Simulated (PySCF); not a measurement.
Isomers of C3H7NO2, one conformer each; single-point electronic energies without zero-point terms and without any empirical dispersion term.

Computed with PySCF at wB97X-D/pcSseg-2, non-relativistic, each on one gas-phase PBE0-D3(BJ)/def2-TZVP geometry that isn't relaxed in the solvent. The solvent is an IEF-PCM continuum (cavity from Bondi-type radii × 1.2). The model holds no explicit solvent molecules, cavitation or dispersion.

| isomer | relative energy, gas (kcal/mol) | dipole (D) |
| --- | --- | --- |
| `CC(C)[N+](=O)[O-]` | 0.0 | 3.95 |
| `CCC[N+](=O)[O-]` | 2.3 | 3.86 |

**Question.** How do the relative energies look in chloroform (ε = 4.711)?

**Answer.** 
```
             isomer  relative energy, solvent (kcal/mol)  E(solvent) − E(gas) (kcal/mol)  dipole in solvent (D)
`CC(C)[N+](=O)[O-]`                                  0.0                            -4.6                   4.63
  `CCC[N+](=O)[O-]`                                  2.2                            -4.7                   4.54
```

The order is unchanged. Conformers: `[CH3:1][CH:2]([CH3:3])[N+:4](=[O:5])[O-:6]` with C1–C2–N4–O5 -116°; `[CH3:1][CH2:2][CH2:3][N+:4](=[O:5])[O-:6]` with C1–C2–C3–N4 63°, C2–C3–N4–O5 52°. The gains span 0.1 kcal/mol, the gas-phase energies 2.3 kcal/mol.

Time and hardware: 4 timed runs behind this (wB97X-D/pcSseg-2 NMR shielding; inputs of 13 atoms) needed 51 to 60 s of wall time each, on one thread of Arm Neoverse V1 or Intel Xeon Platinum 8488C. The hosts were shared with other jobs.
